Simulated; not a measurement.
A set of cells, compared by their volume per atom.

Cell A: TaN (rock salt, Fm-3m), 2 atoms in the cell; metallic (partly filled levels) with PBE, k-point mesh 14×14×14 on the run's own vectors.
```xyz
2
Lattice="0.0000 2.2081 2.2081 2.2081 0.0000 2.2081 2.2081 2.2081 0.0000" Properties=species:S:1:pos:R:3 pbc="T T T"
Ta     0.0000     0.0000     0.0000
N      2.2081     2.2081     2.2081
```

Cell B: TaN (P-6m2), 2 atoms in the cell; this is a cell whose start was taken from, or built on, an entry of a structure database, and that this text hasn't matched to a measured one; metallic (partly filled levels) with PBE, k-point mesh 12×18×18 on the run's own vectors.
```
TaN
1.0
    0.00000     0.00000     2.89768
    2.94999     0.00000     0.00000
   -1.47500     2.55477     0.00000
Ta N
1 1
Direct
  0.50000   0.00000   0.00000
  0.00000   0.66667   0.33333
```

Cell C: TaN (P-62m), 6 atoms in the cell; metallic (partly filled levels) with PBE, k-point mesh 12×12×12 on the run's own vectors.
```yaml
crystal:
  lattice:
    - [0.00000, 0.00000, 2.92259]
    - [5.22487, 0.00000, 0.00000]
    - [-2.61243, 4.52487, 0.00000]
  atoms:
    - { symbol: Ta, position: [0.00000, 0.00000, 0.00000] }
    - { symbol: Ta, position: [0.50000, 0.33333, 0.66667] }
    - { symbol: Ta, position: [0.50000, 0.66667, 0.33333] }
    - { symbol: N, position: [0.00000, 0.39260, 0.00000] }
    - { symbol: N, position: [0.00000, 0.60740, 0.60740] }
    - { symbol: N, position: [0.00000, 0.00000, 0.39260] }
```

Plane-wave PAW calculations with the program, its PAW set soft_1. Each column's cells are at rest at that level. No structure search was made; lower ones may exist. The meshes named are those of the closing points.

Values (Å³):

| cell | PBE | r2SCAN (own geometry) |
|---|---|---|
| A | 10.77 | 10.62 |
| B | 10.92 | 10.77 |
| C | 11.52 | 11.36 |

With PBE the value is lowest for A and highest for C. With r2SCAN (own geometry) the value is lowest for A and highest for C.
